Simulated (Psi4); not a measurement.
# C3H3N (SMILES [H]/N=C\C#C): HF/6-311+G(d,p)

Aim: the vertical singlet–triplet gap of C3H3N at HF/6-311+G**, from 2 runs. 

Program for the calculation: Psi4 1.11.

2 further runs of the same task are left out: 2 set aside as unsound or not needed.

### 1 The system as given

C3H3N has 7 atoms, charge 0, and is taken as a singlet. SMILES: `[H]/N=C\C#C`. The coordinates come from a GFN2-xTB relaxation.

Bond lengths: C1–C2 1.202 Å, C2–C3 1.421 Å, C3–N4 1.259 Å, C1–H5 1.050 Å, C3–H6 1.088 Å, N4–H7 1.020 Å. Angles: C1–C2–C3 176.2°, C2–C3–N4 126.9°, C2–C1–H5 178.1°, C2–C3–H6 115.7°, N4–C3–H6 117.4°, C3–N4–H7 114.9°.

### 2 A single-point energy at HF/6-311+G(d,p)

Contents of c3h3n.xyz:

```xyz
7
C3H3N
C     -1.556470    -0.417850    -0.676920
C     -0.583960     0.079150    -0.175070
C      0.610830     0.584140     0.406310
N      1.692390    -0.039050     0.574220
H     -2.421530    -0.819960    -1.116010
H      0.574050     1.619940     0.736090
H      1.684690    -1.006370     0.251390
```

Contents of run.py:

```python
import psi4

psi4.set_memory('1600 MB')
psi4.set_num_threads(1)
psi4.core.set_output_file('output.dat', False)

with open('c3h3n.xyz') as f:
    atoms = ''.join(f.readlines()[2:])
mol = psi4.geometry('0 1\n' + atoms + 'symmetry c1\nno_reorient\nno_com')

psi4.set_options({
    'basis': '6-311+G**',
    'reference': 'rhf',
    'puream': True,
    'e_convergence': 1e-09,
    'd_convergence': 1e-08,
    'scf_type': 'pk',
})

e_tot, wfn = psi4.energy("scf", molecule=mol, return_wfn=True)
psi4.oeprop(wfn, "MULLIKEN_CHARGES", "WIBERG_LOWDIN_INDICES", "DIPOLE")
print(f'scf energy: {e_tot:.10f} Eh')
```

Started as:

```console
$ python run.py
```

output.dat, cut to the lines that bear on the results:

```text
[...]
  Running in c1 symmetry.
[...]
  Nuclear repulsion =   90.999196649590345
[...]
  Multiplicity = 1
[...]
  Nalpha       = 14
  Nbeta        = 14
[...]
    Number of basis functions: 106
[...]
   @RHF iter   1:  -169.65215017557833   -1.02768e+00   4.04815e-03 DIIS/ADIIS
[...]
   @RHF iter  14:  -169.74963930846408   -1.98952e-12   2.13444e-09 DIIS
[...]
    Orbital Energies [Eh]
    ---------------------
    Doubly Occupied:
       1A    -15.574291     2A    -11.313382     3A    -11.260780
       4A    -11.256355     5A     -1.238688     6A     -1.060260
       7A     -0.900005     8A     -0.767153     9A     -0.715266
      10A     -0.640574    11A     -0.510728    12A     -0.451785
      13A     -0.421260    14A     -0.396300
[...]
  @RHF Final Energy:  -169.74963930846408
   => Energetics <=
    Nuclear Repulsion Energy =             90.9991966495903455
    One-Electron Energy =                -408.4840183754732834
    Two-Electron Energy =                 147.7351824174188835
    Total Energy =                       -169.7496393084640829
[...]
 Multipole Moments:
 ------------------------------------------------------------------------------------
     Multipole            Electronic (a.u.)      Nuclear  (a.u.)        Total (a.u.)
 ------------------------------------------------------------------------------------
 L = 1.  Multiply by 2.5417464519 to convert [e a0] to [Debye]
 Dipole X            :         -5.5815946            4.7362962           -0.8452984
 Dipole Y            :         -2.1293715            1.8763091           -0.2530624
 Dipole Z            :         -2.6788030            2.2996644           -0.3791386
 Magnitude           :                                                    0.9603729
[...]
  Mulliken Charges: (a.u.)
   Center  Symbol    Alpha    Beta     Spin     Total
       1     C     3.50815  3.50815  0.00000 -1.01631
       2     C     2.38940  2.38940  0.00000  1.22121
       3     C     3.22311  3.22311  0.00000 -0.44621
       4     N     3.65040  3.65040  0.00000 -0.30080
       5     H     0.41309  0.41309  0.00000  0.17382
       6     H     0.42098  0.42098  0.00000  0.15803
       7     H     0.39487  0.39487  0.00000  0.21026
   Total alpha = 14.00000, Total beta = 14.00000, Total charge = -0.00000
  Wiberg Bond Indices using Orthogonal Lowdin Orbitals:
[...]
```

Standard output:

```text
scf energy: -169.7496393085 Eh
```

Wall time 11 s (1 thread of AMD EPYC, shared host); peak memory 0.42 GiB.

### 3 The triplet: energy and forces at UHF/6-311+G(d,p)

Contents of c3h3n.in:

```
memory 1.6 GB

molecule system {
  0 3
  C     -2.94130202    -0.78962206    -1.27919341
  C     -1.10352447     0.14957182    -0.33083435
  C      1.15430141     1.10386462     0.76781462
  N      3.19815360    -0.07379381     1.08511854
  H     -4.57602850    -1.54949983    -2.10895325
  H      1.08479728     3.06124294     1.39100850
  H      3.18360270    -1.90176368     0.47505825
  units bohr
  symmetry c1
}

set {
  basis         6-311+G**
  reference     uhf
  puream        true
  e_convergence 1e-09
  d_convergence 1e-08
  scf_type      pk
  maxiter       200
}

e, wfn = gradient('hf', return_wfn=True)
print_variables()
```

Started as:

```console
$ psi4 c3h3n.in c3h3n.out -n 1
```

c3h3n.out, cut to the lines that bear on the results:

```text
[...]
  Running in c1 symmetry.
[...]
  Nuclear repulsion =   90.999196642301683
[...]
  Multiplicity = 3
[...]
  Nalpha       = 15
  Nbeta        = 13
[...]
    Number of basis functions: 106
[...]
   @UHF iter   1:  -169.48613813382303   -8.61666e-01   3.92781e-03 DIIS/ADIIS
[...]
   @UHF iter  28:  -169.63134559207231   -9.43032e-11   9.52550e-09 DIIS
[...]
   @S^2 Observed:                2.133732567E+00
[...]
  @UHF Final Energy:  -169.63134559207231
   => Energetics <=
    Nuclear Repulsion Energy =             90.9991966423016834
    One-Electron Energy =                -408.4416015729915443
    Two-Electron Energy =                 147.8110593386175537
    Total Energy =                       -169.6313455920723072
  UHF NO Occupations:
  HONO-2 :   13  A 1.9611724
  HONO-1 :   14  A 1.0000000
[...]
 Multipole Moments:
 ------------------------------------------------------------------------------------
     Multipole            Electronic (a.u.)      Nuclear  (a.u.)        Total (a.u.)
 ------------------------------------------------------------------------------------
 L = 1.  Multiply by 2.5417464519 to convert [e a0] to [Debye]
 Dipole X            :          0.7990186           -0.4319461            0.3670725
 Dipole Y            :         -0.0102390           -0.3094277           -0.3196667
 Dipole Z            :          0.2766994           -0.2579640            0.0187353
 Magnitude           :                                                    0.4871139
[...]
  -Total Gradient:
     Atom            X                  Y                   Z
    ------   -----------------  -----------------  -----------------
       1        0.006392896108     0.001276673342     0.002705369570
       2       -0.041651187978     0.001033628990    -0.013995386328
       3        0.122942805273    -0.112264199991     0.005306550761
       4       -0.053313218011     0.112559666650     0.018972947015
       5        0.003563663292     0.001293847475     0.001602356631
       6       -0.000446973760     0.006857880921     0.002049619473
       7       -0.037487984925    -0.010757497386    -0.016641457122
[...]
```

It took 28 s on 1 thread of AMD EPYC, shared host; peak memory 0.42 GiB.

### 4 Summary of results

At HF/6-311+G**:

| quantity | value |
| --- | --- |
| singlet: total energy | -169.74964 Eh |
| singlet: dipole moment | 2.44 D |
| singlet: HOMO energy | -10.78 eV |
| singlet: LUMO energy | 1.68 eV |
| singlet: HOMO–LUMO gap | 12.46 eV |
| triplet: total energy | -169.63135 Eh |
| triplet: dipole moment | 1.24 D |
| triplet: HOMO energy (highest over α and β) | -7.29 eV |
| triplet: LUMO energy (lowest over α and β) | 0.24 eV |
| triplet: ⟨S²⟩ | 2.134 |
| triplet: largest force on an atom | 8.565 eV/Å |
| vertical energy of the triplet above the singlet | 3.219 eV |

What this shows: At this shape the triplet lies 3.22 eV (74 kcal/mol) above the singlet. Mulliken charges (singlet) run from -1.02 on C1 to +1.22 on C2; in a basis this large or diffuse they mean little. ⟨S²⟩ (triplet) is 2.13 where a pure triplet has 2.00: the reference is spin-contaminated.
